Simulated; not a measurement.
Someone proposes this structure and relaxes it. [C2H3]+ (intended: bonds C1–C2, C1–H3, C2–H4, C2–H5), all coordinates scaled by 1.25.

```xyz
5

C      0.9885    -0.1365     0.0421
C     -0.5369     0.0864    -0.0220
H      2.3101    -0.3418     0.0960
H     -1.2451     1.2678    -0.0199
H     -1.5166    -0.8759    -0.0961
```
Charge +1, spin multiplicity 1.

Question: Where does a relaxation with Hartree-Fock/def2-TZVP, restricted take it?

Answer: After 8 energy evaluations the energy has fallen by 5.11 eV and the intended bonds are there. Against the start: Newly counted as bonds: C1–H3 (1.34 → 1.07 Å), C2–H4 (1.38 → 1.09 Å), C2–H5 (1.38 → 1.09 Å). The end point (C2v): minimum.

Final geometry:
```xyz
5

C      0.7466    -0.1060     0.0314
C     -0.4943     0.0700    -0.0208
H      1.8069    -0.2561     0.0760
H     -0.8988     1.0773    -0.0097
H     -1.1605    -0.7852    -0.0769
```

Bonds are judged by distance (1.2 times the sum of covalent radii, 1.32 for bridging hydrogen, 1.5 where pieces are held stiffly; atoms across a flat four-ring of two O, N, S or halogen bridges, and doubly bridged s-block atoms, are not joined).
